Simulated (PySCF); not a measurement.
Gas-phase reaction: CH2CHF + C2HF3 + 2 F2 ⇌ 4 CHF2

Method: PySCF energies plus ideal-gas RRHO corrections (1 bar). † marks an energy on the PBE0/def2-TZVP geometry and frequencies. MP2 and CCSD(T) freeze the core. Open shells (unrestricted): CHF2 (multiplicity 2); the rest are closed-shell singlets. CHF2: computed as isolated molecules; such fragments, hydroxides, amides, oligomers or adducts are transient or little studied in the gas. MP2 isn't extrapolated to the basis-set limit. CCSD(T) isn't extrapolated to the basis-set limit.

r2SCAN/def2-TZVP† gives ΔH°(298 K) = -419 kJ.

Question: What do MP2/def2-TZVPP†, CCSD(T)/def2-SVP†, PBE0/def2-SVP† give?

Answer: MP2/def2-TZVPP†: -378 kJ; CCSD(T)/def2-SVP†: -361 kJ; PBE0/def2-SVP†: -416 kJ. For scale, ΔH°(298 K) is -419 kJ at this level, -348 kJ at ωB97M-V/def2-TZVP†, and runs from -678 to -25 kJ over the 20 levels computed.
